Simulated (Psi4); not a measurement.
# CH5BN (SMILES B[N]C) at UB3LYP/6-31G(d) (spherical functions)

Aim: the vertical doublet–quartet gap of CH5BN at UB3LYP/6-31G* (spherical functions), from 2 runs. 

The calculation is run with Psi4 1.11.

**1. Starting point**

The species is CH5BN (8 atoms), meant as a doublet with charge 0. As SMILES, `B[N]C`. The coordinates come from a PBE0-D4/def2-TZVP relaxation.

Bond lengths: B1–N2 1.332 Å, N2–C3 1.390 Å, B1–H4 1.210 Å, B1–H5 1.203 Å, C3–H6 1.096 Å, C3–H7 1.096 Å, C3–H8 1.102 Å. Angles: B1–N2–C3 164.6°, N2–B1–H4 118.7°, N2–B1–H5 121.1°, N2–C3–H6 112.2°, N2–C3–H7 112.2°, N2–C3–H8 109.0°, H4–B1–H5 120.3°, H6–C3–H7 109.2°, H6–C3–H8 107.0°, H7–C3–H8 107.0°.

**2. Energy and forces at UB3LYP/6-31G(d) (spherical functions)**

Input file ch5bn.inp:

```
memory 2200 MB

molecule molecule1 {
  0 2
  B
  N 1 R2
  C 2 R3 1 A3
  H 1 R4 2 A4 3 D4
  H 1 R5 4 A5 2 D5
  H 3 R6 2 A6 1 D6
  H 3 R7 6 A7 2 D7
  H 3 R8 7 A8 6 D8

  R2 = 1.332179
  R3 = 1.38977
  A3 = 164.57208
  R4 = 1.20999
  A4 = 118.68565
  D4 = 0.2536
  R5 = 1.203456
  A5 = 120.25709
  D5 = -179.9902
  R6 = 1.095557
  A6 = 112.16523
  D6 = -118.63753
  R7 = 1.095506
  A7 = 109.23966
  D7 = 125.02563
  R8 = 1.101909
  A8 = 107.02394
  D8 = -115.53757
  units angstrom
  symmetry c1
}

set basis 6-31G*
set reference uks
set puream true
set e_convergence 1e-09
set d_convergence 1e-08
set scf_type pk
set dft_radial_points 99
set dft_spherical_points 590
set maxiter 100

E, wfn = gradient("b3lyp", return_wfn=True)
print_variables()
```

Started as:

```bash
$ psi4 ch5bn.inp ch5bn.out -n 1
```

ch5bn.out:

```text
[...]
  Running in c1 symmetry.
[...]
  Nuclear repulsion =   63.858630363550844
[...]
  Multiplicity = 2
[...]
  Nalpha       = 12
  Nbeta        = 11
[...]
    Number of basis functions: 52
[...]
   @UKS iter   1:  -120.45649495171858   -4.09436e-01   1.20407e-02 DIIS/ADIIS
[...]
   @UKS iter  13:  -120.67453475355359   -3.59535e-12   9.85667e-09 DIIS
[...]
   @S^2 Observed:                7.572789392E-01
[...]
    Orbital Energies [Eh]
    ---------------------
    Alpha Occupied:
       1A    -14.349219     2A    -10.228175     3A     -6.723850
       4A     -0.899774     5A     -0.690354     6A     -0.518927
       7A     -0.470102     8A     -0.457381     9A     -0.409571
      10A     -0.367078    11A     -0.279550    12A     -0.243803
    Alpha Virtual:
      13A      0.029590    14A      0.098948    15A      0.147494
      16A      0.166614    17A      0.174163    18A      0.184117
      19A      0.243854    20A      0.275134    21A      0.409247
      22A      0.439520    23A      0.448984    24A      0.475611
      25A      0.575771    26A      0.596375    27A      0.779463
[...]
  @UKS Final Energy:  -120.67453475355359
   => Energetics <=
    Nuclear Repulsion Energy =             63.8586303635508443
    One-Electron Energy =                -287.5630140014170593
    Two-Electron Energy =                 117.8070258761879359
    DFT Exchange-Correlation Energy =     -14.7771769918753062
    Empirical Dispersion Energy =           0.0000000000000000
    VV10 Nonlocal Energy =                  0.0000000000000000
    Total Energy =                       -120.6745347535535871
  UHF NO Occupations:
  HONO-2 :   10  A 1.9989158
  HONO-1 :   11  A 1.9986017
[...]
 Multipole Moments:
 ------------------------------------------------------------------------------------
     Multipole            Electronic (a.u.)      Nuclear  (a.u.)        Total (a.u.)
 ------------------------------------------------------------------------------------
 L = 1.  Multiply by 2.5417464519 to convert [e a0] to [Debye]
 Dipole X            :          0.0008248           -0.0008773           -0.0000525
 Dipole Y            :          0.7009516           -0.9056601           -0.2047085
 Dipole Z            :         -1.4059326            2.2256113            0.8196786
 Magnitude           :                                                    0.8448542
[...]
  -Total Gradient:
     Atom            X                  Y                   Z
    ------   -----------------  -----------------  -----------------
       1        0.000003689982    -0.000371755212     0.005399107231
       2       -0.000029208692    -0.001738334014     0.001991828861
       3        0.000042378977     0.001230859859    -0.003954718061
       4        0.000002844579    -0.000029537028     0.000693227989
       5        0.000002612432     0.000027549151     0.000578976063
       6        0.001744620471    -0.000769409816    -0.001914947996
       7       -0.001783377361    -0.000772451121    -0.001912430336
       8        0.000016392287     0.002420998883    -0.000879549818
[...]
```

Wall time 23 s (1 thread of Intel Xeon Platinum 8375C at 2.90GHz (Ice Lake), shared host); peak memory 0.87 GiB.

**3. The quartet at the same level**

Input file ch5bn_ase.py:

```python
import numpy as np
from ase.calculators.psi4 import Psi4
from ase import Atoms

a = Atoms(['B', 'N', 'C', 'H', 'H', 'H', 'H', 'H'], positions=[
    [-0.373900, 1.096100, -0.965000],
    [0.058500, 0.275600, -0.008700],
    [0.339600, -0.835900, 0.776800],
    [-1.007800, 0.632300, -1.885400],
    [-0.143000, 2.276400, -0.921600],
    [-0.096400, -0.755000, 1.778600],
    [1.416200, -1.018200, 0.865300],
    [-0.101000, -1.728600, 0.304400],
])
calc = Psi4(atoms=a, method='b3lyp', basis='6-31G*', memory='2200MB', num_threads=1, charge=0, multiplicity=4, label='calc', reference='uks')
calc.psi4.set_options({'puream': True, 'e_convergence': 1e-09, 'd_convergence': 1e-08, 'scf_type': 'pk', 'dft_radial_points': 99, 'dft_spherical_points': 590, 'maxiter': 100})
a.calc = calc

forces = a.get_forces()
print(f'energy: {a.get_potential_energy():.6f} eV')
print('forces / eV A^-1')
print(np.round(forces, 5))
```

Started as:

```bash
$ python ch5bn_ase.py
```

calc.dat:

```text
[...]
  Running in c1 symmetry.
[...]
  Nuclear repulsion =   63.858645311702894
[...]
  Multiplicity = 4
[...]
  Nalpha       = 13
  Nbeta        = 10
[...]
    Number of basis functions: 52
[...]
   @UKS iter   1:  -120.28604305584096   -2.38983e-01   1.00287e-02 ADIIS/DIIS
[...]
   @UKS iter  13:  -120.46948193543425   -6.96332e-13   6.35874e-09 DIIS
[...]
   @S^2 Observed:                3.759421168E+00
[...]
    Orbital Energies [Eh]
    ---------------------
    Alpha Occupied:
       1A    -14.423188     2A    -10.263774     3A     -6.685942
       4A     -0.965936     5A     -0.736213     6A     -0.560571
       7A     -0.516547     8A     -0.507572     9A     -0.404287
      10A     -0.380142    11A     -0.369412    12A     -0.264419
      13A     -0.061907
    Alpha Virtual:
      14A      0.073315    15A      0.121090    16A      0.130894
      17A      0.142221    18A      0.193072    19A      0.229487
      20A      0.275690    21A      0.401064    22A      0.421015
      23A      0.428465    24A      0.484248    25A      0.552118
[...]
  @UKS Final Energy:  -120.46948193543425
   => Energetics <=
    Nuclear Repulsion Energy =             63.8586453117028938
    One-Electron Energy =                -286.7868887551530861
    Two-Electron Energy =                 117.2257518058825667
    DFT Exchange-Correlation Energy =     -14.7669902978666308
    Empirical Dispersion Energy =           0.0000000000000000
    VV10 Nonlocal Energy =                  0.0000000000000000
    Total Energy =                       -120.4694819354342457
  UHF NO Occupations:
  HONO-2 :   11  A 1.0000000
  HONO-1 :   12  A 1.0000000
[...]
 Multipole Moments:
 ------------------------------------------------------------------------------------
     Multipole            Electronic (a.u.)      Nuclear  (a.u.)        Total (a.u.)
 ------------------------------------------------------------------------------------
 L = 1.  Multiply by 2.5417464519 to convert [e a0] to [Debye]
 Dipole X            :          0.1441109            0.3450458            0.4891567
 Dipole Y            :          0.7273307           -2.0721516           -1.3448209
 Dipole Z            :          0.0345876            1.1664878            1.2010754
 Magnitude           :                                                    1.8682612
[...]
  -Total Gradient:
     Atom            X                  Y                   Z
    ------   -----------------  -----------------  -----------------
       1        0.047625516689    -0.094852254301     0.106692731359
       2       -0.053791090702     0.104040258028    -0.119654632748
       3        0.012667142487    -0.003185613891     0.021780134672
       4        0.001086929785    -0.000835791505     0.002053690874
       5        0.000966612340    -0.001125107881     0.001947309026
       6        0.000054393755    -0.003790253949    -0.008708864698
       7       -0.008594264784    -0.002274459633    -0.003523826268
       8       -0.000015561975     0.002020805314    -0.000586315782
[...]
```

Standard output:

```text
energy: -3278.141577 eV
forces / eV A^-1
[[-2.44900e+00  4.87750e+00 -5.48636e+00]
 [ 2.76605e+00 -5.34997e+00  6.15289e+00]
 [-6.51370e-01  1.63810e-01 -1.11998e+00]
 [-5.58900e-02  4.29800e-02 -1.05610e-01]
 [-4.97100e-02  5.78600e-02 -1.00130e-01]
 [-2.80000e-03  1.94900e-01  4.47830e-01]
 [ 4.41930e-01  1.16960e-01  1.81200e-01]
 [ 8.00000e-04 -1.03910e-01  3.01500e-02]]
```

Run time: 23 s. Hardware: 1 thread of Intel Xeon Platinum 8375C at 2.90GHz (Ice Lake), shared host; peak memory 0.88 GiB.

**4. Outcome**

At UB3LYP/6-31G* (spherical functions):

| quantity | value |
| --- | --- |
| doublet: total energy | -120.67453 Eh |
| doublet: dipole moment | 2.15 D |
| doublet: HOMO energy (highest over α and β) | -6.63 eV |
| doublet: LUMO energy (lowest over α and β) | -2.74 eV |
| doublet: ⟨S²⟩ | 0.757 |
| doublet: largest force on an atom | 0.278 eV/Å |
| quartet: total energy | -120.46948 Eh |
| quartet: dipole moment | 4.75 D |
| quartet: HOMO energy (highest over α and β) | -1.68 eV |
| quartet: ⟨S²⟩ | 3.759 |
| quartet: largest force on an atom | 8.610 eV/Å |
| vertical energy of the quartet above the doublet | 5.580 eV |

At this shape the quartet lies 5.58 eV (538 kJ/mol) above the doublet. The largest force (doublet) is 0.28 eV/Å: the shape isn't a stationary point for this species at this level.
